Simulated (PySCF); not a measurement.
Gas-phase reaction: 6 C₅H₆ (cyclopentadiene) → 3 C₂H₄ + 4 C₆H₆

Method: PySCF energies plus ideal-gas RRHO corrections (1 bar). 'Table' is the NASA 1993 thermochemical table (part measured, part estimated). † marks an energy on the PBE0/def2-TZVP geometry and frequencies; other levels use their own. 6-31G* has spherical d functions here. All species are closed-shell singlets. B3LYP is the form with VWN-RPA correlation. The table's entry may be an old estimate for C₅H₆ (cyclopentadiene) (not checked at source).

```csv
level,"ΔH°(298 K), kJ"
table,-316.8
B3LYP/6-31G*,-387.1
M06-2X/def2-TZVP†,?
PBE/def2-SVP,?
PBE/def2-TZVP†,?
PBE0/def2-SVP†,?
PBE0/def2-TZVP,-309.0
ωB97M-V/def2-TZVP†,-319.4
```

Q: Some entries are withheld; supply them.

A: 
- M06-2X/def2-TZVP†, ΔH°(298 K), kJ: -344.2
- PBE/def2-SVP, ΔH°(298 K), kJ: -307.8
- PBE/def2-TZVP†, ΔH°(298 K), kJ: -321.1
- PBE0/def2-SVP†, ΔH°(298 K), kJ: -304.0
